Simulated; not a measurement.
# A workflow on C2ClF3 (chlorotrifluoroethylene)

Wanted: a series of 18 runs (HF/STO-3G, UHF/STO-3G, HF/3-21G, UHF/3-21G, HF/6-31G*, UHF/6-31G*, B3LYP/6-31G*, PBE/def2-SVP, and more) of C2ClF3. 

The calculation is run with an electronic-structure code.

**1. The molecule**

C2ClF3 has 6 atoms, charge 0, and is taken as a singlet. SMILES: `FC(F)=C(F)Cl`. The shape is that of a PBE0-D4/def2-TZVP optimisation. The run starts from this shape.

Bond lengths: F1–C2 1.308 Å, C2–F3 1.307 Å, C2–C4 1.324 Å, C4–F5 1.324 Å, C4–Cl6 1.693 Å. Angles: F1–C2–F3 112.6°, F1–C2–C4 123.3°, F3–C2–C4 124.1°, C2–C4–F5 120.3°, C2–C4–Cl6 123.9°, F5–C4–Cl6 115.8°.

**2. A geometry optimisation at HF/STO-3G (run 1)**

run.yaml

```yaml
crystal:
  periodic: [false, false, false]
  atoms:
    - symbol: F
      position_ang: [0.754980, -1.638860, 0.121480]
    - symbol: C
      position_ang: [-0.084770, -0.642210, 0.238150]
    - symbol: F
      position_ang: [-1.171340, -0.974840, 0.883330]
    - symbol: C
      position_ang: [0.149100, 0.567290, -0.247440]
    - symbol: F
      position_ang: [1.278540, 0.821980, -0.890380]
    - symbol: Cl
      position_ang: [-0.926530, 1.866650, -0.105120]
basis:
  gaussian:
    orbitals: STO-3G
magnetization:
  spin_polarized: false
  initial_magnetization: 0
hamiltonian:
  xc: hf
relax:
  f_tol: 0.002
output:
  orbitals: {seedname: orbitals}
```

Launch:

```console
$ dft run run.yaml --threads 1 --pin off --max-ram 3480MiB --events-out events.jsonl --progress --plain --runs-dir runs
```

What it wrote:

```text
Warning: RAYON_NUM_THREADS=1 ignored (pool sized by the plan → 1); use --threads N
The last accepted step is kept in runs//last_step.txt (removed where the run ends without a failure and the disk answers)
[... 49 lines left out ...]
Total energy: -22407.16251276 eV, -823.4480342235 hartree
[... 6 lines left out ...]
Dipole moment:     0.119599    -0.223694     0.008302 e Å
```

Wall time 3.9 s (1 thread of Arm Neoverse V2, shared host); peak memory 0.09 GiB.

Steps, from the record of the run:

```tsv
step	energy from the first frame kept (eV)	largest force (eV/Å)
1	0.0000	3.3909
2	-0.2638	1.4437
3	-0.2915	0.4061
4	-0.2944	0.1041
5	-0.2948	0.0169
6	-0.2948	0.0017
```

After the run. Bond lengths: F1–C2 1.350 Å, C2–F3 1.347 Å, C2–C4 1.331 Å, C4–F5 1.350 Å, C4–Cl6 1.780 Å. Angles: F1–C2–F3 112.9°, F1–C2–C4 123.2°, F3–C2–C4 123.9°, C2–C4–F5 124.0°, C2–C4–Cl6 120.7°, F5–C4–Cl6 115.3°.

**3. Vibrational wavenumbers at HF/STO-3G (run 2)**

input.yaml

```yaml
crystal:
  periodic: [false, false, false]
  atoms:
    - {symbol: F, position_ang: [0.767695, -1.696588, 0.132734]}
    - {symbol: C, position_ang: [-0.079610, -0.650685, 0.238117]}
    - {symbol: F, position_ang: [-1.212479, -0.957978, 0.898793]}
    - {symbol: C, position_ang: [0.185007, 0.554354, -0.261523]}
    - {symbol: F, position_ang: [1.320077, 0.863582, -0.923828]}
    - {symbol: Cl, position_ang: [-0.980710, 1.887325, -0.084273]}
basis:
  gaussian:
    orbitals: STO-3G
total_charge: 0
hamiltonian:
  xc: hf
phonons:
  temperatures:
    t_min: 298.15
    t_max: 298.15
    t_step: 1
```

Launch:

```console
$ dft run input.yaml --threads 1 --pin off --max-ram 3480MiB --events-out events.jsonl --progress --plain --runs-dir runs
```

What it wrote:

```text
Warning: RAYON_NUM_THREADS=1 ignored (pool sized by the plan → 1); use --threads N
[... 201 lines left out ...]
Total energy: -22407.16250189 eV, -823.4480338242 hartree
[... 6 lines left out ...]
Dipole moment:     0.119600    -0.223692     0.008301 e Å
Vibrations: 173.16 186.43 330.95 411.76 478.58 526.52 608.20 755.25 1193.77 1468.37 1621.63 2077.40 cm⁻¹, zero-point energy 0.609507 eV
```

Run time: 15 s. Hardware: 1 thread of Arm Neoverse V2, shared host.

Runs 3 to 5 aren't shown in full; the table further down has their settings and results.

**4. The harmonic vibrations at HF/3-21G (run 6)**

run.yaml

```yaml
crystal:
  periodic: [false, false, false]
  atoms:
    - {symbol: F, position_ang: [0.758654, -1.666927, 0.128225]}
    - {symbol: C, position_ang: [-0.072763, -0.635857, 0.230172]}
    - {symbol: F, position_ang: [-1.183689, -0.949506, 0.881799]}
    - {symbol: C, position_ang: [0.170484, 0.541684, -0.250386]}
    - {symbol: F, position_ang: [1.305939, 0.827116, -0.905644]}
    - {symbol: Cl, position_ang: [-0.978645, 1.883501, -0.084147]}
basis:
  gaussian: {orbitals: 3-21G.json}
phonons: {temperatures: {t_min: 298.15, t_max: 298.15, t_step: 1}}
hamiltonian: {xc: hf}
```

The basis set 3-21G is read from a file made from the Basis Set Exchange's data (not shown).

Launch:

```console
$ dft run run.yaml --threads 1 --pin off --max-ram 3480MiB --events-out events.jsonl --progress --plain --runs-dir runs
```

What it wrote:

```text
Warning: RAYON_NUM_THREADS=1 ignored (pool sized by the plan → 1); use --threads N
[... 203 lines left out ...]
Total energy: -22564.78648329 eV, -829.2406082993 hartree
[... 6 lines left out ...]
Dipole moment:    -0.060971    -0.015125     0.035118 e Å
Vibrations: 190.94 198.25 335.68 428.94 456.59 546.92 710.87 715.67 1108.11 1341.28 1500.06 2065.22 cm⁻¹, zero-point energy 0.595032 eV
```

Run time: 18 s. Hardware: 1 thread of Arm Neoverse V2, shared host; peak memory 0.11 GiB.

Runs 7 to 17 aren't shown in full; the table further down has their settings and results.

**5. The harmonic vibrations at MP2/6-31G(d) (Cartesian functions) (run 18)**

run.yaml

```yaml
basis:
  gaussian:
    orbitals: "6-31G*"
crystal:
  periodic: [false, false, false]
  atoms:
    - {symbol: F, position_ang: [0.772287, -1.648787, 0.115937]}
    - {symbol: C, position_ang: [-0.086189, -0.646283, 0.240084]}
    - {symbol: F, position_ang: [-1.188830, -0.981705, 0.894118]}
    - {symbol: C, position_ang: [0.143502, 0.573276, -0.246519]}
    - {symbol: F, position_ang: [1.292902, 0.820521, -0.897168]}
    - {symbol: Cl, position_ang: [-0.933692, 1.882988, -0.106431]}
correlation:
  method: mp2
phonons:
  temperatures: {t_min: 298.15, t_max: 298.15, t_step: 1}
```

Launch:

```console
$ dft run run.yaml --threads 1 --pin off --max-ram 3480MiB --events-out events.jsonl --progress --plain --runs-dir runs
```

What it wrote:

```text
Warning: RAYON_NUM_THREADS=1 ignored (pool sized by the plan → 1); use --threads N
[... 26 lines left out ...]
10 core orbitals not correlated: weight in the atoms' cores, before any rotation towards them, 1.000 or more for the frozen orbitals, at most 0.000 for the correlated occupied ones
[... 130 lines left out ...]
10 core orbitals not correlated: weight in the atoms' cores, before any rotation towards them, 1.000 or more for the frozen orbitals, at most 0.000 for the correlated occupied ones
[... 126 lines left out ...]
Dipole moment:    -0.077233     0.006535     0.036670 e Å
[... 1 line left out ...]
Checks for a lower state left out: cluster_reference
```

Run time: 2 min. Hardware: 1 thread of Arm Neoverse V2, shared host; peak memory 0.2 GiB.

**6. The series**

```tsv
run	level	task	walk f tol	partner	energy (Eh)	dipole moment (D)	wall time
1	HF/STO-3G	optimise	0.002	base	-823.448034	1.22	3.9 s
2	HF/STO-3G	frequencies	–	base	-823.448034	1.22	15 s
3	UHF/STO-3G	energy	–	cation	-823.162386	–	0.4 s
4	UHF/STO-3G	optimise	–	cation	-823.185299	–	5.1 s
5	HF/3-21G	optimise	0.002	base	-829.240609	0.35	5.4 s
6	HF/3-21G	frequencies	–	base	-829.240608	0.35	18 s
7	UHF/3-21G	energy	–	cation	-828.860402	–	0.92 s
8	UHF/3-21G	optimise	–	cation	-828.878678	–	7.2 s
9	HF/6-31G* (Cartesian functions)	optimise	0.002	base	-833.462544	0.45	9.3 s
10	HF/6-31G* (Cartesian functions)	frequencies	–	base	-833.462544	0.45	47 s
11	UHF/6-31G* (Cartesian functions)	energy	–	cation	-833.117707	–	1.8 s
12	UHF/6-31G* (Cartesian functions)	optimise	–	cation	-833.140325	–	17 s
13	B3LYP/6-31G* (Cartesian functions)	optimise	0.002	base	-835.862579	0.30	24 s
14	B3LYP/6-31G* (Cartesian functions)	frequencies	–	base	-835.862579	0.30	83 s
15	PBE/def2-SVP	optimise	0.002	base	-834.899840	0.33	14 s
16	PBE/def2-SVP	frequencies	–	base	-834.899840	0.33	47 s
17	MP2/6-31G* (Cartesian functions)	optimise	0.002	base	-834.352135	0.41	24 s
18	MP2/6-31G* (Cartesian functions)	frequencies	–	base	-834.352135	0.41	2 min
```

**7. Results**

| quantity | value |
| --- | --- |
| run 18, MP2/6-31G*: total energy | -834.35213 Eh |
| run 18, MP2/6-31G*: dipole moment (correlated density) | 0.41 D |
| run 18, MP2/6-31G*: correlation energy (10 core orbitals frozen) | -893.2 mEh |
| run 18, MP2/6-31G*: largest force on an atom | 0.001 eV/Å |
| run 18, MP2/6-31G*: lowest harmonic wavenumber | 173 cm⁻¹ |
| run 18, MP2/6-31G*: highest harmonic wavenumber | 1870 cm⁻¹ |
| run 18, MP2/6-31G*: zero-point energy | 53.1 kJ/mol |
| vertical ionisation energy (to the doublet cation), HF/STO-3G | 7.773 eV |
| vertical ionisation energy (to the doublet cation), HF/3-21G | 10.346 eV |
| vertical ionisation energy (to the doublet cation), HF/6-31G* | 9.383 eV |
| adiabatic ionisation energy (to the doublet cation, no zero-point term), HF/STO-3G | 7.149 eV |
| adiabatic ionisation energy (to the doublet cation, no zero-point term), HF/3-21G | 9.849 eV |
| adiabatic ionisation energy (to the doublet cation, no zero-point term), HF/6-31G* | 8.768 eV |

In words: At HF/STO-3G: removing an electron at fixed nuclei costs 7.77 eV (750 kJ/mol). In a minimal basis such a difference can be off by several eV, whatever the method. At HF/3-21G: the vertical ionisation energy comes to 10.35 eV (239 kcal/mol). At HF/6-31G*: the vertical ionisation energy comes to 9.38 eV (905 kJ/mol). At HF/STO-3G: the adiabatic ionisation energy (to the doublet cation, no zero-point term) is 7.15 eV (165 kcal/mol). At HF/3-21G: the adiabatic ionisation energy (to the doublet cation, no zero-point term) is 9.85 eV (227 kcal/mol). Totals of different functionals can't be ranked against each other. In runs 17, 18 the log says that unrestricted orbitals would lower the reference, so the values rest on an unstable closed-shell determinant (other closed-shell runs at this shape may share the fault). In runs 1, 2, 3, 4 the basis is minimal, so the values are rough. All runs together took 7.4 min, the longest 2 min.
